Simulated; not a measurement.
## Energy profile

The step: CH₄N₂O ([NH][C]([NH2])[OH]) + HF → CH₄N₂O ([NH][C]([NH2])[OH]) + HF; bonds formed: H1–F7, N5–H6; bonds broken: H1–N2, H6–F7 (atoms numbered as in the saddle structure below).

```xyz
10
angstrom
H 0.3866 -1.4675 0.5078
N 0.0133 -1.1101 -0.4815
C -0.1694 0.1797 -0.4427
O -0.5683 0.7965 -1.5540
N 0.0364 0.8133 0.6944
H 0.4169 0.0981 1.4413
F 0.7643 -1.2184 1.7980
H -0.2277 -1.6179 -1.3132
H -0.7888 1.7147 -1.3683
H 0.1367 1.8116 0.7183
```

Electronic energies by CCSD(T) at an estimated basis limit (MP2 extrapolated from triple and quadruple zeta, plus CCSD(T) − MP2 in triple zeta), on PBE0-D4/def2-TZVP structures; CH₅FN₂O, singlet; no counterpoise correction. Computed with an electronic-structure code (basis: def2-TZVPP and def2-QZVPP); correlated methods freeze the cores. Extrapolation: Hartree–Fock as exp(−7.88 √X), correlation as X^−2.97.

**Question.** Give the profile in eV, counted from the separated reactants. (An estimate is asked for; the value comes from the calculation.)

**Answer.** By the calculation:
| point | eV |
| --- | --- |
| separated: CH₄N₂O (linked as [NH][C]([NH2])[OH]; H1, N2, C3, O4, N5, H8, H9, H10; singlet) + HF (H6, F7; singlet) | 0.000 |
| start structure | -0.656 |
| saddle | -0.241 |
| end structure | -0.608 |
| separated: HF (H1, F7; singlet) + CH₄N₂O (linked as [NH][C]([NH2])[OH]; N2, C3, O4, N5, H6, H8, H9, H10; singlet) | 0.053 |
The saddle lies below the separated reactants: the barrier is submerged.

T1 diagnostic: at most 0.014.

For scale, one of the runs: CCSD(T)/def2-TZVPP, 225 basis functions (an equivalent command: `dft run in.yaml --threads 4`). The run took 97 s on 4 CPU threads (shared host), with 4.1 GiB of host memory at its peak.
